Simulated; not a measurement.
Molecular dynamics of CH₅Al

The input (input.yaml):

```yaml
crystal:
  periodic: [false, false, false]
  atoms:
    - { symbol: Al, position_ang: [-0.8446, 0.5604, -0.4344] }
    - { symbol: H, position_ang: [-0.9467, -0.3504, 1.3441] }
    - { symbol: C, position_ang: [0.8567, -0.2717, -0.1046] }
    - { symbol: H, position_ang: [-0.046, -0.4725, 0.9457] }
    - { symbol: H, position_ang: [-1.9677, 1.3885, -1.1662] }
    - { symbol: H, position_ang: [1.1775, -1.1541, -0.669] }
    - { symbol: H, position_ang: [1.7709, 0.2999, 0.0844] }
magnetization:
  spin_polarized: true
basis:
  gaussian: { orbitals: cc-pVDZ }
hamiltonian:
  xc: b3lyp
  dispersion: d4
md:
  timestep: 0.5
  n_steps: 150
  ensemble: nve
  temperature: 100.0
  initial_velocities: maxwell_boltzmann
  seed: 178293
```

Launched with:

```bash
$ dft run input.yaml --threads 1 --pin off --max-ram 2048MiB --backend cpu --events-out ev --progress --plain --runs-dir out
```

It starts from a rough guess of a transition structure, not a stationary point.

Output, in part (step lines, the closing report, with atoms numbered from 0):

```
md step     0: t =     0.00 fs  T =   100.0 K  F+E_penalty+E_count = -7712.22659370 eV  E_kin = 0.064630 eV  conserved = -7712.16196370 eV  (28 SCF iters)
md step     1: t =     0.50 fs  T =   173.5 K  F+E_penalty+E_count = -7712.27436857 eV  E_kin = 0.112102 eV  conserved = -7712.16226652 eV  (27 SCF iters)
md step     2: t =     1.00 fs  T =   309.4 K  F+E_penalty+E_count = -7712.36241636 eV  E_kin = 0.199970 eV  conserved = -7712.16244663 eV  (27 SCF iters)
[... lines left out ...]
Total energy: -7713.81868803 eV, -283.4776081709 hartree
Atom 0 at    -0.877064     0.571979    -0.437717 Å, force    -0.524141    -0.277361     1.543750 eV/Å
Atom 1 at    -1.249601    -0.059665     1.100458 Å, force    -0.991216     0.768379    -0.598498 eV/Å
Atom 2 at     0.938987    -0.303326    -0.106876 Å, force    -1.982211    -0.873853     1.424274 eV/Å
Atom 3 at     0.154304    -0.624212     0.793155 Å, force     2.979055    -0.113698    -1.720869 eV/Å
Atom 4 at    -2.212361     1.419858    -1.001389 Å, force     1.026523    -0.311114    -0.380966 eV/Å
Atom 5 at     1.405565    -1.181423    -0.593146 Å, force    -0.480108     0.134669    -0.342494 eV/Å
Atom 6 at     1.778552     0.223754     0.355823 Å, force    -0.027902     0.672978     0.074803 eV/Å
Dipole moment:     0.175671     0.037107    -0.268269 e Å
```

The steps, from the saved trajectory:

```
time (fs)  T (K)  potential energy less start (eV)  conserved less start (meV/atom)
      0.0    100                             0.000                             0.00
      2.5   1064                            -0.624                            -0.10
      5.0   2589                            -1.620                            -1.63
      7.5   3680                            -2.325                            -1.62
     10.0   3922                            -2.474                            -0.57
     12.5   3358                            -2.107                            -0.16
     15.0   4003                            -2.525                            -0.31
     17.5   4383                            -2.785                            -2.42
     20.0   3778                            -2.392                            -2.11
     22.5   2917                            -1.823                            -0.35
     25.0   1974                            -1.211                            -0.02
     27.5   2900                            -1.817                            -1.03
     30.0   1825                            -1.113                             0.24
     32.5   2238                            -1.395                            -1.89
     35.0   1107                            -0.654                            -0.39
     37.5    604                            -0.324                             0.19
     40.0   2578                            -1.612                            -1.43
     42.5   2637                            -1.633                             1.00
     45.0   3932                            -2.489                            -1.75
     47.5   2386                            -1.478                            -0.07
     50.0   2500                            -1.551                             0.02
     52.5   4181                            -2.653                            -2.25
     55.0   4137                            -2.613                            -0.63
     57.5   4471                            -2.833                            -1.11
     60.0   2559                            -1.589                             0.06
     62.5   2813                            -1.756                            -0.40
     65.0   3409                            -2.153                            -2.07
     67.5   1949                            -1.200                            -0.80
     70.0   1078                            -0.634                            -0.22
     72.5    839                            -0.478                            -0.01
     75.0   2555                            -1.592                            -0.72
```

The run went to its last step. The conserved energy stayed within 2.6 meV per atom of its start (net change -0.72 meV per atom), so the integration is sound. The system heated up, since it started high on the potential surface and ran downhill. A run of 0.075 ps of so small a system gives no equilibrium averages. The orbitals stay closed-shell, which can raise the energy where a bond breaks towards radicals; this wasn't checked here.

The step under study would form H2–H4 and break Al1–H2, C3–H4. These pairs go: H2–H4 0.99 → 1.54 Å, Al1–H2 2.00 → 1.70 Å, C3–H4 1.40 → 1.24 Å. In the last frame they stand as before the step (other bonds may differ from the relaxed reactants and products). These pairs come and go: their bonding changes 12 times, last at 62 of 75 fs, so the outcome isn't settled. It ends as one piece, CH5Al. Pairs count as bonded within 1.25 times the sum of covalent radii (0.12 Å more for H–H).

Last frame:

```xyz
7
Properties=species:S:1:pos:R:3
Al -0.877 0.572 -0.438
H -1.250 -0.060 1.101
C 0.939 -0.303 -0.107
H 0.154 -0.624 0.793
H -2.212 1.420 -1.001
H 1.406 -1.181 -0.593
H 1.779 0.224 0.356
```

The run took 2.7 min on 1 CPU thread of a shared host.
